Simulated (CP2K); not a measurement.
# C3H4F2 (SMILES C/C(F)=C\F): PBE/DZVP-MOLOPT-SR-GTH (core potential)

Aim: the vertical ionisation energy of C3H4F2 at PBE/DZVP-MOLOPT-SR-GTH (core potential), from 2 runs. 

The results are computed with CP2K 2026.2.

### Step 1. Starting point

The species is C3H4F2 (9 atoms), meant as a singlet with charge 0. SMILES: `C/C(F)=C\F`. The coordinates come from a PBE0-D4/def2-TZVP relaxation.

Bond lengths: C1–C2 1.476 Å, C2–F3 1.346 Å, C2–C4 1.323 Å, C4–F5 1.339 Å, C1–H6 1.089 Å, C1–H7 1.093 Å, C1–H8 1.093 Å, C4–H9 1.082 Å. Some angles: C1–C2–F3 114.4°, C1–C2–C4 128.4°, F3–C2–C4 117.1°, C2–C4–F5 120.9°, C2–C1–H6 110.3°, C2–C1–H7 110.4°, C2–C1–H8 110.3°, C2–C4–H9 124.5°, F5–C4–H9 114.6°, H6–C1–H7 109.0°.

### Step 2. The energy at PBE/DZVP-MOLOPT-SR-GTH (core potential)

Contents of mol.inp:

```
&FORCE_EVAL
 METHOD QUICKSTEP
 &DFT
  BASIS_SET_FILE_NAME BASIS_MOLOPT
  POTENTIAL_FILE_NAME GTH_POTENTIALS
  CHARGE 0
  MULTIPLICITY 1
  # Quickstep
  &QS
   METHOD GPW
   EPS_DEFAULT 1.0E-10
  &END QS
  # plane-wave cutoff in Ry
  &MGRID
   CUTOFF 400
   REL_CUTOFF 50
   NGRIDS 4
  &END MGRID
  # isolated system
  &POISSON
   PERIODIC NONE
   POISSON_SOLVER MULTIPOLE
  &END POISSON
  # self-consistent field
  &SCF
   SCF_GUESS ATOMIC
   EPS_SCF 1.0E-06
   MAX_SCF 50
   &OT ON
    MINIMIZER DIIS
    PRECONDITIONER FULL_ALL
   &END OT
   &OUTER_SCF
    EPS_SCF 1.0E-06
    MAX_SCF 10
   &END OUTER_SCF
  &END SCF
  # exchange and correlation
  &XC
   &XC_FUNCTIONAL PBE
   &END XC_FUNCTIONAL
  &END XC
  &PRINT
   &MOMENTS
    PERIODIC F
    REFERENCE COM
    MAX_MOMENT 1
   &END MOMENTS
   &MO_CUBES
    NLUMO 1
    NHOMO -1
    WRITE_CUBE F
   &END MO_CUBES
   &HIRSHFELD OFF
   &END HIRSHFELD
  &END PRINT
 &END DFT
 # atoms, cell and kinds
 &SUBSYS
  &CELL
   ABC [angstrom] 10.3 10.7 10.2
   PERIODIC NONE
  &END CELL
  &COORD
   C     -0.083600    -0.905600    -0.707100
   C      0.463600     0.193800     0.110900
   F      1.803900     0.306600     0.067200
   C     -0.190800     1.061800     0.864700
   F     -1.525900     1.018200     0.962800
   H     -1.168900    -0.934100    -0.623300
   H      0.324300    -1.864700    -0.376800
   H      0.189000    -0.770100    -1.757300
   H      0.276900     1.847900     1.441900
  &END COORD
  &TOPOLOGY
   &CENTER_COORDINATES
   &END CENTER_COORDINATES
  &END TOPOLOGY
  &KIND C
   BASIS_SET DZVP-MOLOPT-SR-GTH-q4
   POTENTIAL GTH-PBE-q4
  &END KIND
  &KIND F
   BASIS_SET DZVP-MOLOPT-SR-GTH-q7
   POTENTIAL GTH-PBE-q7
  &END KIND
  &KIND H
   BASIS_SET DZVP-MOLOPT-SR-GTH-q1
   POTENTIAL GTH-PBE-q1
  &END KIND
 &END SUBSYS
&END FORCE_EVAL

&GLOBAL
 PROJECT mol
 RUN_TYPE ENERGY
 PRINT_LEVEL MEDIUM
&END GLOBAL
```

Command:

```
$ OMP_NUM_THREADS=1 cp2k.psmp mol.inp > mol.out
```

Output:

```text
CP2K| version string:                                       CP2K version 2026.2
[...]
 GLOBAL| Method name                                                        CP2K
[...]
 GLOBAL| Run type                                                         ENERGY
[...]
 DFT| Spin restricted Kohn-Sham (RKS) calculation                            RKS
 DFT| Multiplicity                                                             1
[...]
 DFT| Charge                                                                   0
[...]
 FUNCTIONAL| PBE:
 QS| Method:                                                                 GPW
[...]
 QS| Density cutoff [a.u.]:                                                200.0
[...]
 QS| Relative density cutoff [a.u.]:                                        25.0
[...]
                             - Atoms:                                          9
[...]
                             - Spherical basis functions:                     85
[...]
 Number of electrons:                                                         30
[...]
     1 OT DIIS     0.15E+00    1.2     0.16580040       -64.9699838007 -6.50E+01
[...]
    28 OT DIIS     0.15E+00    1.4     0.00000086       -67.8980099604 -1.02E-10
  *** SCF run converged in    28 steps ***
[...]
  Overlap energy of the core charge distribution:               0.00000245520714
  Self energy of the core charge distribution:               -174.27178506049890
  Core Hamiltonian energy:                                     50.88704876771531
  Hartree energy:                                              71.47480023064826
  Exchange-correlation energy:                                -15.98807635349245
  Total energy:                                               -67.89800996042064
[...]
                     Mulliken Population Analysis
 #  Atom  Element  Kind  Atomic population                           Net charge
       1     C        1          4.284096                             -0.284096
       2     C        1          3.820311                              0.179689
       3     F        2          7.159570                             -0.159570
       4     C        1          3.918277                              0.081723
       5     F        2          7.163592                             -0.163592
       6     H        3          0.906878                              0.093122
       7     H        3          0.906512                              0.093488
       8     H        3          0.906413                              0.093587
       9     H        3          0.934352                              0.065648
 # Total charge                             30.000000                 -0.000000
[...]
  Dipole moment [Debye]
    X= -0.1280666E+00 Y= -0.5444650E+00 Z= -0.4204761E+00  Total=      0.6997452
[...]
 HOMO - LUMO gap [eV] :    5.429388
 ENERGY| Total FORCE_EVAL ( QS ) energy [hartree]            -67.898009960420637
[...]
```

Run time: 39 s. Hardware: 1 thread of Arm Neoverse V2, shared host; peak memory 0.85 GiB.

### Step 3. The doublet cation

Contents of molecule.inp:

```
&GLOBAL
 PROJECT_NAME molecule
 RUN_TYPE ENERGY
 PRINT_LEVEL MEDIUM
&END GLOBAL

&FORCE_EVAL
 METHOD Quickstep
 &DFT
  BASIS_SET_FILE_NAME BASIS_MOLOPT
  POTENTIAL_FILE_NAME GTH_POTENTIALS
  CHARGE 1
  MULTIPLICITY 2
  UNRESTRICTED_KOHN_SHAM T
  &QS
   METHOD GPW
   EPS_DEFAULT 1.0E-10
  &END QS
  &MGRID
   CUTOFF 400
   REL_CUTOFF 50
   NGRIDS 4
  &END MGRID
  &POISSON
   PERIODIC NONE
   POISSON_SOLVER MULTIPOLE
  &END POISSON
  &SCF
   SCF_GUESS ATOMIC
   EPS_SCF 1.0E-06
   MAX_SCF 50
   &OT
    MINIMIZER DIIS
    PRECONDITIONER FULL_ALL
   &END OT
   &OUTER_SCF
    EPS_SCF 1.0E-06
    MAX_SCF 10
   &END OUTER_SCF
  &END SCF
  &XC
   &XC_FUNCTIONAL PBE
   &END XC_FUNCTIONAL
  &END XC
  &PRINT
   &MOMENTS
    PERIODIC F
    REFERENCE COM
    MAX_MOMENT 1
   &END MOMENTS
   &MO_CUBES
    NLUMO 1
    NHOMO -1
    WRITE_CUBE F
   &END MO_CUBES
   &HIRSHFELD OFF
   &END HIRSHFELD
  &END PRINT
 &END DFT
 &SUBSYS
  &CELL
   ABC 10.3 10.7 10.2
   PERIODIC NONE
  &END CELL
  &COORD
   C      4.927400     4.452800     4.550600
   C      5.474600     5.552200     5.368600
   F      6.814900     5.665000     5.324900
   C      4.820200     6.420200     6.122400
   F      3.485100     6.376600     6.220500
   H      3.842100     4.424300     4.634400
   H      5.335300     3.493700     4.880900
   H      5.200000     4.588300     3.500400
   H      5.287900     7.206300     6.699600
  &END COORD
  &KIND C
   BASIS_SET DZVP-MOLOPT-SR-GTH-q4
   POTENTIAL GTH-PBE-q4
  &END KIND
  &KIND F
   BASIS_SET DZVP-MOLOPT-SR-GTH-q7
   POTENTIAL GTH-PBE-q7
  &END KIND
  &KIND H
   BASIS_SET DZVP-MOLOPT-SR-GTH-q1
   POTENTIAL GTH-PBE-q1
  &END KIND
 &END SUBSYS
&END FORCE_EVAL
```

Command:

```
$ OMP_NUM_THREADS=1 cp2k.psmp -i molecule.inp > molecule.out 2>&1
```

Output:

```text
CP2K| version string:                                       CP2K version 2026.2
[...]
 GLOBAL| Method name                                                        CP2K
[...]
 GLOBAL| Run type                                                         ENERGY
[...]
 DFT| Spin unrestricted (spin-polarized) Kohn-Sham calculation               UKS
 DFT| Multiplicity                                                             2
[...]
 DFT| Charge                                                                   1
[...]
 FUNCTIONAL| PBE:
 QS| Method:                                                                 GPW
[...]
 QS| Density cutoff [a.u.]:                                                200.0
[...]
 QS| Relative density cutoff [a.u.]:                                        25.0
[...]
                             - Atoms:                                          9
[...]
                             - Spherical basis functions:                     85
[...]
 Number of electrons:                                                         15
[...]
     1 OT DIIS     0.15E+00    2.1     0.09474881       -64.6599517178 -6.47E+01
[...]
    40 OT DIIS     0.15E+00    2.3     0.00000080       -67.5522179437 -7.80E-10
  *** SCF run converged in    40 steps ***
[...]
  Overlap energy of the core charge distribution:               0.00000245520714
  Self energy of the core charge distribution:               -174.27178506049890
  Core Hamiltonian energy:                                     50.29528759083969
  Hartree energy:                                              72.02280737695550
  Exchange-correlation energy:                                -15.59853030615358
  Total energy:                                               -67.55221794365013
[...]
                     Mulliken Population Analysis
 #  Atom  Element  Kind  Atomic population (alpha,beta) Net charge  Spin moment
       1     C        1         2.086813     2.074854    -0.161666     0.011959
       2     C        1         1.981989     1.699105     0.318906     0.282884
       3     F        2         3.540092     3.442894     0.017014     0.097198
       4     C        1         2.074334     1.626097     0.299569     0.448237
       5     F        2         3.548745     3.429668     0.021587     0.119077
       6     H        3         0.439598     0.440420     0.119983    -0.000822
       7     H        3         0.445747     0.417915     0.136338     0.027832
       8     H        3         0.445696     0.417917     0.136387     0.027779
       9     H        3         0.436986     0.451131     0.111883    -0.014144
 # Total charge and spin       15.000000    14.000000     1.000000     1.000000
[...]
  Dipole moment [Debye]
    X= -0.2140533E+00 Y= -0.5421723E+00 Z= -0.4125620E+00  Total=      0.7141268
[...]
 HOMO - LUMO gap [eV] :    2.810323
 ENERGY| Total FORCE_EVAL ( QS ) energy [hartree]            -67.552217943650135
[...]
```

Wall time 93 s (1 thread of Arm Neoverse V2, shared host); peak memory 1.1 GiB.

### Step 4. What came out

Level: PBE/DZVP-MOLOPT-SR-GTH (core potential).

| quantity | value |
| --- | --- |
| singlet C3H4F2: total energy | -67.89801 Eh |
| singlet C3H4F2: dipole moment | 0.70 D |
| singlet C3H4F2: HOMO energy | -5.80 eV |
| singlet C3H4F2: LUMO energy | -0.37 eV |
| singlet C3H4F2: HOMO–LUMO gap | 5.43 eV |
| doublet cation: total energy | -67.55222 Eh |
| doublet cation: HOMO energy (highest over α and β) | -14.20 eV |
| doublet cation: LUMO energy (lowest over α and β) | -12.94 eV |
| doublet cation: ⟨S²⟩ | 0.752 |
| vertical ionisation energy (to the doublet cation) | 9.409 eV |

**Reading.** The vertical ionisation energy comes to 9.41 eV (908 kJ/mol). The negative HOMO energy of the first species, 5.80 eV, lies 3.61 eV below that difference.
